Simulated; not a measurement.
Input (PBE0/def2-QZVPP):
A basis named .json is the Basis Set Exchange file of that set.

Input:
```yaml
crystal:
  periodic: [false, false, false]
  atoms:
    - {symbol: Cl, position_ang: [-0.00000000, -0.00000000, -0.95498874]}
    - {symbol: Cl, position_ang: [0.00000000, 0.00000000, 0.95498874]}
basis:
  gaussian:
    orbitals: def2-QZVPP.json
hamiltonian:
  xc: {name: PBE0}
total_charge: 1
magnetization: {spin_polarized: true, initial_magnetization: 1}
```

End of the output:

```
integrals: 0.05 GiB planned
732 factors; their error is unknown
mean field: 0.57 GiB planned
mean field evaluation 1: about -25025.7872 eV, gradient 1.2e1 eV
mean field evaluation 2: about -25026.0430 eV, gradient 9.8e0 eV
mean field evaluation 4: about -25026.3387 eV, gradient 4.1e-1 eV
mean field evaluation 8: about -25026.3663 eV, gradient 2.0e-3 eV
mean field -25026.36627379 eV, -919.7019970814 hartree, gradient 3.7e-6 eV, S^2 0.755350; 0 other end points of the search recorded, 0 dependent functions left out
reference -25026.36629691 eV, -919.7019979309 hartree; 17, 16 occupied and 123, 124 virtual orbitals, 732 factors
Total energy: -25026.36629691 eV, -919.7019979309 hartree
```
